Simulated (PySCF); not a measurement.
**H2O: NMR shifts at several levels of theory**

How much do the NMR shifts of H2O (`O`) depend on the level of theory, and what does each level cost?

Computed with PySCF 2.14.0, with density-fitted response routines of our own, on a single molecule in the gas phase. Atoms count from 0, in the outputs and in this text.

### 1 The molecule as given

3 atoms, charge 0, multiplicity 1; geometry from: GFN2-xTB.

Bonds of the start (Å): O0–H1 0.96, O0–H2 0.96.

### 2 Shielding tensors: mPW1PW91/def2-TZVP

Job settings and geometry (Å):

```
{"job": {"kind": "nmr", "xc": "mPW1PW91", "basis": "def2-TZVP", "pop": false}, "charge": 0, "multiplicity": 1}
O      0.004291     0.378521    -0.002555
H     -0.768585    -0.189524    -0.011120
H      0.775774    -0.191535     0.001121
```

Method: GIAO mPW1PW91/def2-TZVP NMR shielding, non-relativistic, gas phase.

Launch:

```console
OMP_NUM_THREADS=1 python probes_run.py task.json out
```

This one command runs all jobs of the session in turn.

The program printed:

```text
coarse grid: 2328 points
cycle   1  E = -76.3610721880  dE = -5.215e-04  |g| = 6.735e-01  |ddm| = 9.540e-01
cycle   2  E = -76.2766001717  dE =  8.447e-02  |g| = 9.727e-01  |ddm| = 8.115e-01
cycle   3  E = -76.4409478939  dE = -1.643e-01  |g| = 2.673e-02  |ddm| = 4.951e-01
cycle   4  E = -76.4410720648  dE = -1.242e-04  |g| = 4.659e-03  |ddm| = 1.260e-02
cycle   5  E = -76.4410751614  dE = -3.097e-06  |g| = 5.886e-04  |ddm| = 1.906e-03
final grid: 21952 points
cycle   6  E = -76.4400236921  dE = -1.442e-05  |g| = 1.333e-03  |ddm| = 5.086e-03
cycle   7  E = -76.4400236717  dE =  2.042e-08  |g| = 1.178e-03  |ddm| = 1.000e-03
cycle   8  E = -76.4400238744  dE = -2.027e-07  |g| = 3.502e-04  |ddm| = 6.654e-04
cycle   9  E = -76.4400238942  dE = -1.981e-08  |g| = 1.932e-05  |ddm| = 1.502e-04
cycle  10  E = -76.4400238943  dE = -6.885e-11  |g| = 2.365e-06  |ddm| = 1.041e-05
converged SCF energy = -76.4400238943

GIAO shielding tensors (ppm)
atom      isotropic    diamagn.    paramagn.     s11        s22        s33       span
  0 O      333.097     386.929     -53.833    307.432    331.585    360.272     52.841
  1 H       31.514      29.753       1.761     24.488     25.982     44.072     19.583
  2 H       31.513      29.750       1.763     24.487     25.981     44.070     19.582
```

Wall time 0.4 s (1 thread, shared host).

Shifts follow as δ = σ(reference) − σ, with reference shieldings (ppm) from runs at the same level and on the same kind of geometry: 1H TMS 31.99, 17O H2O 333.1. The references are single molecules in the gas phase, so shifts against H2O, NH3, PH3, H3PO4 or CFCl3 are not on the usual liquid scales and can be off by tens of ppm. This molecule is itself the reference for 17O, where its shift is zero by definition. Atoms listed in one row are averaged.

```
 atoms            environment  σ (ppm)  δ (ppm)
H1, H2  hydrogen on an oxygen    31.51     0.48
    O0   oxygen bonded to 2 H    333.1      0.0
```

### 3 Nuclear shieldings: WP04/def2-TZVP

Job settings and geometry (Å):

```
{"job": {"kind": "nmr", "xc": "WP04", "basis": "def2-TZVP", "pop": false}, "charge": 0, "multiplicity": 1}
O      0.004291     0.378521    -0.002555
H     -0.768585    -0.189524    -0.011120
H      0.775774    -0.191535     0.001121
```

Level: GIAO WP04/def2-TZVP NMR shielding, non-relativistic, gas phase.

The program printed:

```text
coarse grid: 2328 points
cycle   1  E = -77.8400702032  dE =  7.255e-02  |g| = 9.766e-01  |ddm| = 1.006e+00
cycle   2  E = -77.5547829797  dE =  2.853e-01  |g| = 1.562e+00  |ddm| = 1.264e+00
cycle   3  E = -77.9982303922  dE = -4.434e-01  |g| = 5.688e-02  |ddm| = 8.821e-01
cycle   4  E = -77.9988955652  dE = -6.652e-04  |g| = 8.037e-03  |ddm| = 3.591e-02
cycle   5  E = -77.9989047610  dE = -9.196e-06  |g| = 1.506e-03  |ddm| = 2.904e-03
final grid: 21952 points
cycle   6  E = -77.9971094606  dE = -2.768e-05  |g| = 1.560e-03  |ddm| = 7.440e-03
cycle   7  E = -77.9971096100  dE = -1.494e-07  |g| = 8.904e-04  |ddm| = 9.960e-04
cycle   8  E = -77.9971096812  dE = -7.122e-08  |g| = 5.716e-04  |ddm| = 6.229e-04
cycle   9  E = -77.9971097340  dE = -5.280e-08  |g| = 3.422e-05  |ddm| = 2.528e-04
cycle  10  E = -77.9971097342  dE = -1.967e-10  |g| = 3.128e-06  |ddm| = 1.551e-05
converged SCF energy = -77.9971097342

GIAO shielding tensors (ppm)
atom      isotropic    diamagn.    paramagn.     s11        s22        s33       span
  0 O      321.638     389.870     -68.232    293.427    316.250    355.237     61.810
  1 H       31.609      29.845       1.764     24.786     26.511     43.529     18.743
  2 H       31.608      29.842       1.766     24.785     26.510     43.527     18.742
```

It took 0.3 s on 1 thread, shared host.

Key values: δ O0 0.0, H1 0.73 ppm (means over like atoms).

### 4 Shielding tensors: B97-2/def2-TZVP

Job settings and geometry (Å):

```
{"job": {"kind": "nmr", "xc": "B97-2", "basis": "def2-TZVP", "pop": false}, "charge": 0, "multiplicity": 1}
O      0.004291     0.378521    -0.002555
H     -0.768585    -0.189524    -0.011120
H      0.775774    -0.191535     0.001121
```

With the program's defaults for keys left out, this is: GIAO B97-2/def2-TZVP NMR shielding, non-relativistic, gas phase.

The program printed:

```text
coarse grid: 2328 points
cycle   1  E = -76.3492177854  dE =  6.605e-03  |g| = 6.858e-01  |ddm| = 9.556e-01
cycle   2  E = -76.2509001015  dE =  9.832e-02  |g| = 1.013e+00  |ddm| = 8.551e-01
cycle   3  E = -76.4327881676  dE = -1.819e-01  |g| = 2.622e-02  |ddm| = 5.316e-01
cycle   4  E = -76.4329124279  dE = -1.243e-04  |g| = 5.266e-03  |ddm| = 1.360e-02
cycle   5  E = -76.4329163467  dE = -3.919e-06  |g| = 7.554e-04  |ddm| = 1.983e-03
final grid: 21952 points
cycle   6  E = -76.4347025306  dE = -1.546e-05  |g| = 1.316e-03  |ddm| = 6.403e-03
cycle   7  E = -76.4347024744  dE =  5.623e-08  |g| = 1.195e-03  |ddm| = 1.018e-03
cycle   8  E = -76.4347026832  dE = -2.088e-07  |g| = 3.500e-04  |ddm| = 6.805e-04
cycle   9  E = -76.4347027035  dE = -2.030e-08  |g| = 1.587e-05  |ddm| = 1.591e-04
cycle  10  E = -76.4347027035  dE = -4.097e-11  |g| = 2.322e-06  |ddm| = 7.913e-06
converged SCF energy = -76.4347027035

GIAO shielding tensors (ppm)
atom      isotropic    diamagn.    paramagn.     s11        s22        s33       span
  0 O      332.253     387.013     -54.761    306.229    331.000    359.529     53.301
  1 H       31.591      29.783       1.809     24.591     26.113     44.069     19.478
  2 H       31.590      29.779       1.811     24.590     26.113     44.067     19.477
```

Run time: 0.4 s. Hardware: 1 thread, shared host.

In short: δ O0 0.0, H1 0.48 ppm (means over like atoms).

### 5 Nuclear shieldings: BHandHLYP/def2-TZVP

Job settings and geometry (Å):

```
{"job": {"kind": "nmr", "xc": "BHandHLYP", "basis": "def2-TZVP", "pop": false}, "charge": 0, "multiplicity": 1}
O      0.004291     0.378521    -0.002555
H     -0.768585    -0.189524    -0.011120
H      0.775774    -0.191535     0.001121
```

Level: GIAO BHandHLYP/def2-TZVP NMR shielding, non-relativistic, gas phase.

The program printed:

```text
coarse grid: 2328 points
cycle   1  E = -76.3588336527  dE = -5.084e-02  |g| = 5.879e-01  |ddm| = 9.396e-01
cycle   2  E = -76.3481920548  dE =  1.064e-02  |g| = 6.588e-01  |ddm| = 5.872e-01
cycle   3  E = -76.4203404431  dE = -7.215e-02  |g| = 2.309e-02  |ddm| = 3.065e-01
cycle   4  E = -76.4204338372  dE = -9.339e-05  |g| = 3.679e-03  |ddm| = 1.040e-02
cycle   5  E = -76.4204367944  dE = -2.957e-06  |g| = 4.360e-04  |ddm| = 2.718e-03
final grid: 21952 points
cycle   6  E = -76.4194356149  dE = -7.287e-06  |g| = 1.274e-03  |ddm| = 4.040e-03
cycle   7  E = -76.4194357325  dE = -1.176e-07  |g| = 1.153e-03  |ddm| = 1.092e-03
cycle   8  E = -76.4194359395  dE = -2.070e-07  |g| = 1.589e-04  |ddm| = 5.373e-04
cycle   9  E = -76.4194359458  dE = -6.303e-09  |g| = 1.946e-05  |ddm| = 1.170e-04
cycle  10  E = -76.4194359459  dE = -1.274e-10  |g| = 3.023e-06  |ddm| = 1.820e-05
converged SCF energy = -76.4194359459

GIAO shielding tensors (ppm)
atom      isotropic    diamagn.    paramagn.     s11        s22        s33       span
  0 O      332.673     387.024     -54.351    307.965    329.582    360.473     52.508
  1 H       31.291      29.604       1.687     24.184     25.632     44.057     19.874
  2 H       31.290      29.601       1.689     24.183     25.631     44.055     19.873
```

Wall time 0.4 s (1 thread, shared host).

This run: δ O0 0.0, H1 0.88 ppm (means over like atoms).

### 6 Nuclear shieldings: CAM-B3LYP/def2-TZVP

Job settings and geometry (Å):

```
{"job": {"kind": "nmr", "xc": "CAM-B3LYP", "basis": "def2-TZVP", "pop": false}, "charge": 0, "multiplicity": 1}
O      0.004291     0.378521    -0.002555
H     -0.768585    -0.189524    -0.011120
H      0.775774    -0.191535     0.001121
```

Method: GIAO CAM-B3LYP/def2-TZVP NMR shielding, non-relativistic, gas phase.

The program printed:

```text
coarse grid: 2328 points
cycle   1  E = -76.3618753141  dE = -3.707e-02  |g| = 6.496e-01  |ddm| = 9.489e-01
cycle   2  E = -76.3287210858  dE =  3.315e-02  |g| = 8.102e-01  |ddm| = 6.765e-01
cycle   3  E = -76.4358884227  dE = -1.072e-01  |g| = 2.680e-02  |ddm| = 3.652e-01
cycle   4  E = -76.4360004227  dE = -1.120e-04  |g| = 4.137e-03  |ddm| = 1.172e-02
cycle   5  E = -76.4360036469  dE = -3.224e-06  |g| = 6.494e-04  |ddm| = 3.071e-03
final grid: 21952 points
cycle   6  E = -76.4348571311  dE = -1.288e-05  |g| = 1.577e-03  |ddm| = 4.992e-03
cycle   7  E = -76.4348571563  dE = -2.511e-08  |g| = 1.615e-03  |ddm| = 1.300e-03
cycle   8  E = -76.4348575515  dE = -3.953e-07  |g| = 1.836e-04  |ddm| = 7.232e-04
cycle   9  E = -76.4348575582  dE = -6.712e-09  |g| = 2.513e-05  |ddm| = 1.109e-04
cycle  10  E = -76.4348575584  dE = -1.720e-10  |g| = 2.969e-06  |ddm| = 2.284e-05
converged SCF energy = -76.4348575584

GIAO shielding tensors (ppm)
atom      isotropic    diamagn.    paramagn.     s11        s22        s33       span
  0 O      336.319     386.348     -50.029    311.366    335.609    361.981     50.615
  1 H       31.425      29.777       1.648     24.387     25.852     44.036     19.650
  2 H       31.424      29.774       1.650     24.386     25.851     44.034     19.649
```

It took 0.4 s on 1 thread, shared host.

Key values: δ O0 0.0, H1 0.63 ppm (means over like atoms).

### 7 Shielding tensors: wB97X-D/def2-TZVP

Job settings and geometry (Å):

```
{"job": {"kind": "nmr", "xc": "wB97X-D", "basis": "def2-TZVP", "pop": false}, "charge": 0, "multiplicity": 1}
O      0.004291     0.378521    -0.002555
H     -0.768585    -0.189524    -0.011120
H      0.775774    -0.191535     0.001121
```

With the program's defaults for keys left out, this is: GIAO wB97X-D/def2-TZVP NMR shielding, non-relativistic, gas phase.

The program printed:

```text
coarse grid: 2328 points
cycle   1  E = -76.3681718799  dE = -5.629e-02  |g| = 6.418e-01  |ddm| = 9.503e-01
cycle   2  E = -76.3606491187  dE =  7.523e-03  |g| = 7.122e-01  |ddm| = 5.950e-01
cycle   3  E = -76.4402430747  dE = -7.959e-02  |g| = 2.588e-02  |ddm| = 2.954e-01
cycle   4  E = -76.4403563200  dE = -1.132e-04  |g| = 5.866e-03  |ddm| = 1.365e-02
cycle   5  E = -76.4403636089  dE = -7.289e-06  |g| = 9.303e-04  |ddm| = 4.806e-03
final grid: 21952 points
cycle   6  E = -76.4376002859  dE = -1.909e-05  |g| = 2.179e-03  |ddm| = 8.331e-03
cycle   7  E = -76.4376003713  dE = -8.545e-08  |g| = 2.225e-03  |ddm| = 2.013e-03
cycle   8  E = -76.4376011090  dE = -7.377e-07  |g| = 1.318e-04  |ddm| = 9.075e-04
cycle   9  E = -76.4376011138  dE = -4.857e-09  |g| = 2.643e-05  |ddm| = 1.599e-04
cycle  10  E = -76.4376011141  dE = -2.409e-10  |g| = 4.798e-06  |ddm| = 4.022e-05
converged SCF energy = -76.4376011141

GIAO shielding tensors (ppm)
atom      isotropic    diamagn.    paramagn.     s11        s22        s33       span
  0 O      332.651     387.442     -54.791    306.588    329.789    361.576     54.988
  1 H       31.506      29.765       1.741     24.486     25.964     44.068     19.582
  2 H       31.505      29.762       1.743     24.485     25.963     44.066     19.581
```

Run time: 0.4 s. Hardware: 1 thread, shared host.

In short: δ O0 0.0, H1 0.57 ppm (means over like atoms).

[end of part 1 of 2]
